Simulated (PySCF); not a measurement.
Lewis adducts of B(Cl)3. All species are isolated molecules in the gas phase. One relaxed conformer stands for each flexible species; it need not be the lowest. Strings in code marks are SMILES.

Computed with B3LYP-D3(BJ)/def2-TZVP // B3LYP-D3(BJ)/def2-SVP (PySCF). B3LYP has the VWN-RPA correlation part, as in Gaussian. Delta-SCF ions had no search for a lower state. 

A: free base N(CH3)3
B: free base pyridine (`c1ccncc1`)
C: adduct with NH3 ([B(Cl)3(NH3)])
D: adduct with CH3OH ([B(Cl)3(CH3OH)])
E: adduct with O(CH3)2 ([B(Cl)3(O(CH3)2)])
F: adduct with H2O

Question: Pick the species with the highest HOMO–LUMO gap.

Answer: E (8.10 eV); next is D (7.35 eV).
